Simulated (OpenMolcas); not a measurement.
# H2O+ (SMILES [OH2+]), step by step

We compute the energy (UHF/6-31G), then the energy (CASSCF(3,3)/6-31G), then a single-point energy (CASPT2(3,3)/6-31G), then a single-point energy (SC-NEVPT2(3,3)/6-31G), then the energy (MRCI(3,3)/6-31G) of H2O+. 

The results are computed with OpenMolcas 26.06.

### Step 1. Starting point

The species is H2O+ (3 atoms), meant as a doublet with charge +1. As SMILES, `[OH2+]`. The O1–H3 distance was set to 1.507 Å, away from the relaxed value. At this shape a bond of the SMILES string is far longer than usual.

Bond lengths: O1–H2 1.005 Å. A long bond or contact: O1–H3 1.507 Å.

### Step 2. A single-point energy at UHF/6-31G (run 1)

step1.input

```
* H2O Hartree-Fock
>>> EXPORT MOLCAS_PRINT=2

&GATEWAY
  BasLib=$CurrDir
  Coord
  3
  angstrom
  O       -0.270449       0.669942      -0.069082
  H        0.477301       1.157812       0.391248
  H       -0.232290      -0.828700      -0.220940
  Basis=6-31G
  Group=NoSym

&SEWARD

&SCF
  UHF
  Charge=1
  Spin=2
  Scramble=0.25
  PrOrbitals=1 1
```

The basis set 6-31G is read from a file made from the Basis Set Exchange's data (not shown).

Command:

```console
$ export MOLCAS_MEM=1860
$ pymolcas step1.input > step1.log
```

The log of the run:

```text
--- Start Module: gateway ---
[...]
--- Stop Module: gateway /rc=_RC_ALL_IS_WELL_ ---
--- Start Module: seward ---
[...]
      Basis functions           13
--- Stop Module: seward /rc=_RC_ALL_IS_WELL_ ---
--- Start Module: scf ---
[...]
       Convergence after  22 Iterations
[...]
::    Total SCF energy                                -75.5121612464
[...]
      Total spin, S                                     0.5393480628
[...]
      Total electronic charge=    9.000000
      Total            charge=    1.000000
[...]
      Dipole Moment (debye):
      Origin of the operator (angstrom)=   -0.2265    0.6134   -0.0518
                   X=  2.0416E+00               Y= -2.9932E+00               Z=  7.5903E-01           Total=  3.7018E+00
      Center of Charge (angstrom)
[...]
--- Stop Module: scf /rc=_RC_ALL_IS_WELL_ ---
[...]
```

Run time: 1.9 s. Hardware: 1 thread of Intel Xeon Platinum 8488C (Sapphire Rapids), shared host; peak memory 0.37 GiB.

### Step 3. The energy at CASSCF(3,3)/6-31G (run 2)

step2.input

```
* H2O CASSCF

&gateway
  baslib=$CurrDir
  coord
  3
  angstrom
  O       -0.270449       0.669942      -0.069082
  H        0.477301       1.157812       0.391248
  H       -0.232290      -0.828700      -0.220940
  basis=6-31G
  group=NoSym

&seward

&rasscf
  fileorb=$CurrDir/step1.UnaOrb
  spin=2
  nactel=3 0 0
  inactive=3
  ras2=3
  orblisting=Nothing
  orbappear=Compact
```

The basis set 6-31G is read from a file made from the Basis Set Exchange's data (not shown).

Command:

```console
$ export MOLCAS_MEM=1860
$ pymolcas step2.input > step2.log
```

The log of the run:

```text
--- Start Module: gateway ---
[...]
--- Stop Module: gateway /rc=_RC_ALL_IS_WELL_ ---
--- Start Module: seward ---
[...]
      Basis functions           13
--- Stop Module: seward /rc=_RC_ALL_IS_WELL_ ---
--- Start Module: rasscf ---
[...]
      Number of active orbitals                  3
[...]
      Spin quantum number                      0.5
[...]
      Active orbitals                            3
[...]
      Number of CSFs                             8
[...]
      Number of root(s) required                 1
[...]
      Convergence after 14 iterations
[...]
      printout of CI-coefficients larger than  0.05 for root  1
      energy=     -75.542229
      conf/sym  111     Coeff  Weight
             1  2u0  -0.98006 0.96052
             4  udu   0.07642 0.00584
             8  0u2  -0.17803 0.03170
      Natural orbitals and occupation numbers for root  1
      sym 1:   1.928823   1.000000   0.071177
      ************************************************************************************************************************
      *                                                    Final results                                                     *
[...]
::    RASSCF root number  1 Total energy:    -75.54222886
[...]
      Total electronic charge=    9.000000
      Total            charge=    1.000000
[...]
      Dipole Moment (debye):
      Origin of the operator (angstrom)=   -0.2265    0.6134   -0.0518
                   X=  2.0536E+00               Y= -2.3890E+00               Z=  8.3506E-01           Total=  3.2591E+00
      Center of Charge (angstrom)
[...]
--- Stop Module: rasscf /rc=_RC_ALL_IS_WELL_ ---
[...]
```

Wall time 1.9 s (1 thread of Intel Xeon Platinum 8488C (Sapphire Rapids), shared host); peak memory 0.37 GiB.

### Step 4. A single-point energy at CASPT2(3,3)/6-31G (run 3)

step3.input

```
&GATEWAY
  BasLib
  $CurrDir
  Coord
  3
  angstrom
  O       -0.270449       0.669942      -0.069082
  H        0.477301       1.157812       0.391248
  H       -0.232290      -0.828700      -0.220940
  Basis
  6-31G
  Group
  NoSym

&SEWARD

&RASSCF
  FileOrb
  $CurrDir/step2.RasOrb
  Spin
  2
  Nactel
  3 0 0
  Inactive
  3
  Ras2
  3
  OrbListing
  Nothing
  OrbAppear
  Compact

&CASPT2
  Imaginary
  0.1
  Frozen
  1
```

The basis set 6-31G is read from a file made from the Basis Set Exchange's data (not shown).

Command:

```console
$ export MOLCAS_MEM=1860
$ pymolcas step3.input > step3.log
```

The log of the run:

```text
--- Start Module: gateway ---
[...]
--- Stop Module: gateway /rc=_RC_ALL_IS_WELL_ ---
[...]
      Basis functions           13
[...]
--- Start Module: rasscf ---
[...]
      Number of active orbitals                  3
[...]
      Spin quantum number                      0.5
[...]
      Active orbitals                            3
[...]
      Number of CSFs                             8
[...]
      Number of root(s) required                 1
[...]
      Convergence after  4 iterations
[...]
      printout of CI-coefficients larger than  0.05 for root  1
      energy=     -75.542229
      conf/sym  111     Coeff  Weight
             1  2u0  -0.98006 0.96052
             4  udu   0.07642 0.00584
             8  0u2  -0.17803 0.03170
      Natural orbitals and occupation numbers for root  1
      sym 1:   1.928823   1.000000   0.071177
      ************************************************************************************************************************
      *                                                    Final results                                                     *
[...]
::    RASSCF root number  1 Total energy:    -75.54222886
[...]
      Total electronic charge=    9.000000
      Total            charge=    1.000000
[...]
      Dipole Moment (debye):
      Origin of the operator (angstrom)=   -0.2265    0.6134   -0.0518
                   X=  2.0536E+00               Y= -2.3890E+00               Z=  8.3506E-01           Total=  3.2591E+00
      Center of Charge (angstrom)
[...]
--- Stop Module: rasscf /rc=_RC_ALL_IS_WELL_ ---
--- Start Module: caspt2 ---
[...]
 ###    WARNING: User changed nr of frozen orbitals.                         ###
 ###############################################################################
[...]
      E2 (Variational):          -0.0774488313
      Total energy:             -75.6196776921
[...]
      Reference weight:           0.97683
[...]
::    CASPT2 Root  1     Total energy:    -75.61967769
[...]
--- Stop Module: caspt2 /rc=_RC_ALL_IS_WELL_ ---
[...]
```

Wall time 1.8 s (1 thread of Intel Xeon Platinum 8488C (Sapphire Rapids), shared host); peak memory 0.37 GiB.

### Step 5. A single-point energy at SC-NEVPT2(3,3)/6-31G (run 4)

step4.input

```
&GATEWAY
BasLib=$CurrDir
Coord
3
angstrom
O       -0.270449       0.669942      -0.069082
H        0.477301       1.157812       0.391248
H       -0.232290      -0.828700      -0.220940
Basis=6-31G
Group=NoSym
&SEWARD
&RASSCF
FileOrb=$CurrDir/step2.RasOrb
Spin=2
Nactel=3 0 0
Inactive=3
Ras2=3
OrbListing=Nothing
OrbAppear=Compact
&CASPT2
SC-NEVPT2
Frozen=1
```

The basis set 6-31G is read from a file made from the Basis Set Exchange's data (not shown).

Command:

```console
$ export MOLCAS_MEM=1860
$ pymolcas step4.input > step4.log
```

The log of the run:

```text
--- Start Module: gateway ---
[...]
--- Stop Module: gateway /rc=_RC_ALL_IS_WELL_ ---
[...]
      Basis functions           13
[...]
--- Start Module: rasscf ---
[...]
      Number of active orbitals                  3
[...]
      Spin quantum number                      0.5
[...]
      Active orbitals                            3
[...]
      Number of CSFs                             8
[...]
      Number of root(s) required                 1
[...]
      Convergence after  4 iterations
[...]
      printout of CI-coefficients larger than  0.05 for root  1
      energy=     -75.542229
      conf/sym  111     Coeff  Weight
             1  2u0  -0.98006 0.96052
             4  udu   0.07642 0.00584
             8  0u2  -0.17803 0.03170
      Natural orbitals and occupation numbers for root  1
      sym 1:   1.928823   1.000000   0.071177
      ************************************************************************************************************************
      *                                                    Final results                                                     *
[...]
::    RASSCF root number  1 Total energy:    -75.54222886
[...]
      Total electronic charge=    9.000000
      Total            charge=    1.000000
[...]
      Dipole Moment (debye):
      Origin of the operator (angstrom)=   -0.2265    0.6134   -0.0518
                   X=  2.0536E+00               Y= -2.3890E+00               Z=  8.3506E-01           Total=  3.2591E+00
      Center of Charge (angstrom)
[...]
--- Stop Module: rasscf /rc=_RC_ALL_IS_WELL_ ---
--- Start Module: caspt2 ---
[...]
 ###    WARNING: User changed nr of frozen orbitals.                         ###
 ###############################################################################
[...]
      E2 (Variational):          -0.0795368476
[...]
      E2 (Variational):          -0.0790574910
      Total energy:             -75.6212863518
[...]
      Reference weight:           0.97549
[...]
::    SC-NEVPT2 Root  1     Total energy:    -75.62128635
[...]
--- Stop Module: caspt2 /rc=_RC_ALL_IS_WELL_ ---
[...]
```

Wall time 1.8 s (1 thread of Intel Xeon Platinum 8488C (Sapphire Rapids), shared host); peak memory 0.37 GiB.

### Step 6. A single-point energy at MRCI(3,3)/6-31G (run 5)

step5.input

```
>>> EXPORT MOLCAS_PRINT=2

&GATEWAY
  BASLIB
  $CurrDir
  COORD
  3
  angstrom
  O       -0.270449       0.669942      -0.069082
  H        0.477301       1.157812       0.391248
  H       -0.232290      -0.828700      -0.220940
  BASIS
  6-31G
  GROUP
  NoSym

&SEWARD

&RASSCF
  FILEORB
  $CurrDir/step2.RasOrb
  SPIN
  2
  NACTEL
  3 0 0
  INACTIVE
  3
  RAS2
  3
  ORBLISTING
  Nothing
  ORBAPPEAR
  Compact

&MOTRA
  LUMORB
  FROZEN
  1

&GUGA
  ELECTRONS
  7
  SPIN
  2
  INACTIVE
  2
  ACTIVE
  3
  CIALL
  1

&MRCI
  SDCI
```

The basis set 6-31G is read from a file made from the Basis Set Exchange's data (not shown).

Command:

```console
$ export MOLCAS_MEM=1860
$ pymolcas step5.input > step5.log
```

The log of the run:

```text
--- Start Module: gateway ---
[...]
--- Stop Module: gateway /rc=_RC_ALL_IS_WELL_ ---
[...]
      Basis functions           13
[...]
      Number of active orbitals                  3
[...]
      Spin quantum number                      0.5
[...]
      Active orbitals                            3
[...]
      Number of CSFs                             8
[...]
      Number of root(s) required                 1
[...]
      Convergence after  4 iterations
[...]
      printout of CI-coefficients larger than  0.05 for root  1
      energy=     -75.542229
      conf/sym  111     Coeff  Weight
             1  2u0  -0.98006 0.96052
             4  udu   0.07642 0.00584
             8  0u2  -0.17803 0.03170
      Natural orbitals and occupation numbers for root  1
      sym 1:   1.928823   1.000000   0.071177
      ************************************************************************************************************************
      *                                                    Final results                                                     *
[...]
::    RASSCF root number  1 Total energy:    -75.54222886
[...]
      Dipole Moment (debye):
      Origin of the operator (angstrom)=   -0.2265    0.6134   -0.0518
                   X=  2.0536E+00               Y= -2.3890E+00               Z=  8.3506E-01           Total=  3.2591E+00
      Center of Charge (angstrom)
[...]
      *** WARNING: Default frozen orbitals is overwritten by user input.
      *** Default values:   1
[...]
--- Start Module: guga ---
[...]
--- Stop Module: guga /rc=_RC_ALL_IS_WELL_ ---
--- Start Module: mrci ---
[...]
       (But an ACPF correction will be computed)
       USE THE DEFAULT ACPF G-VALUE GFAC=  0.28571428571428570
[...]
                      CI ENERGY:   -75.62750412
[...]
                ACPF CORRECTION:    -0.00190513
[...]
      Total electronic charge=    9.000000
      Total            charge=    1.000000
[...]
     ACPF CORRECTION:     -0.00190513
[...]
  CI State   1     Total energy:    -75.62750412     QDav:     -0.00269124     QACPF:     -0.00190513
[...]
--- Stop Module: mrci /rc=_RC_ALL_IS_WELL_ ---
[...]
```

Run time: 1.9 s. Hardware: 1 thread of Intel Xeon Platinum 8488C (Sapphire Rapids), shared host; peak memory 0.37 GiB.

### Step 7. Outcome

| quantity | value |
| --- | --- |
| run 1, UHF/6-31G: total energy | -75.51216 Eh |
| run 1, UHF/6-31G: HOMO energy (highest over α and β) | -23.91 eV |
| run 1, UHF/6-31G: LUMO energy (lowest over α and β) | -7.76 eV |
| run 1, UHF/6-31G: ⟨S²⟩ | 0.830 |
| run 2, CASSCF(3,3)/6-31G: total energy | -75.54223 Eh |
| run 3, CASPT2(3,3)/6-31G: total energy | -75.61968 Eh |
| run 4, SC-NEVPT2(3,3)/6-31G: total energy | -75.62129 Eh |
| run 5, MRCI(3,3)/6-31G: total energy | -75.62750 Eh |

In words: Mulliken charges (run 2, CASSCF(3,3)/6-31G) run from -0.13 on O1 to +0.57 on H2; they depend strongly on the basis. Mulliken charges (run 3, CASPT2(3,3)/6-31G) of the CASSCF density run from -0.13 on O1 to +0.57 on H2. Mulliken charges (run 5, MRCI(3,3)/6-31G) of the CASSCF density run from -0.13 on O1 to +0.57 on H2.
